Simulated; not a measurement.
Pulling the pair apart

The pair of CO (SMILES [C-]#[O+], atoms 1–2) and CH$_{3}$NO (SMILES NC=O, atoms 3–8), both closed shells, in one local arrangement (a lower one may exist), relaxed at PBE0-D4/def2-TZVP:

```tsv
atom	x (Å)	y (Å)	z (Å)
C1	-0.1404	-0.3728	-2.4195
O2	0.3963	0.1420	-3.2600
N3	-0.5033	-0.4745	0.8792
C4	0.3933	0.5237	1.0081
O5	0.9619	1.0660	0.0896
H6	-0.7317	-0.8092	-0.0437
H7	-0.9421	-0.8843	1.6827
H8	0.5660	0.8092	2.0636
```

CH$_{3}$NO is shifted rigidly along the line between the mean atom positions of the two fragments (negative: closer). Counterpoise interaction energies in kJ/mol. Computed with an electronic-structure code (basis: def2-TZVPPD); correlated methods freeze the cores.

```tsv
shift (Å)	MP2	PBE0-D4	HF
-0.31	-4.4	-7.7	8.1
-0.15	-7.8	-10.3	1.8
0.00	-9.0	-11.0	-1.6
0.15	-9.1	-10.6	-3.3
0.37	-8.2	-9.4	-4.1
0.77	-5.9	-6.6	-3.6
1.55	-2.8	-3.0	-1.9
3.10	-0.7	-0.6	-0.6
```

Question: What does CCSD(T) give at these shifts? (Judge from chemistry; the value comes from the calculation.)

Answer: Computed: -3.6, -7.2, -8.6, -8.8, -8.0, -5.8, -2.7, -0.7 kJ/mol. For zero shift, CCSD(T) at an estimated basis limit (MP2 extrapolated from triple and quadruple zeta, plus CCSD(T) − MP2 in triple zeta) gives -9.6 kJ/mol. These are counterpoise interaction energies, counted from the two frozen fragments.

The T1 diagnostic stays at or below 0.018.

For scale, one of the runs: CCSD(T)/def2-TZVPPD, 242 basis functions, launched by `dft run in.yaml --threads 4 --pin off --events-out ev --progress --plain --max-ram 9574MiB`. The run took 2.1 min on 4 CPU threads of an Arm Neoverse V1 (shared host), with 5.1 GiB of host memory at its peak.
